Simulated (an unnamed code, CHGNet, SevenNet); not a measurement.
## Chalcopyrite AgAlS2: properties by level of theory

```
level (code)    lattice constant a (Å)  c axis length (Å)
--------------  ----------------------  -----------------
CHGNet 0.3.0                     5.788             10.350
SevenNet-l3i5                    5.748             10.520
LDA (unnamed code)                     5.553             10.408
PBE (unnamed code)                     5.742             10.510
HSE06 (unnamed code)                   5.739             10.392
PBE0 (unnamed code)                    5.738             10.384
```

The unnamed code's density-functional and Hartree–Fock values are scalar-relativistic unless marked +SOC, with PAW data made under PBE.

The unnamed code is a quantum-chemistry and plane-wave program.
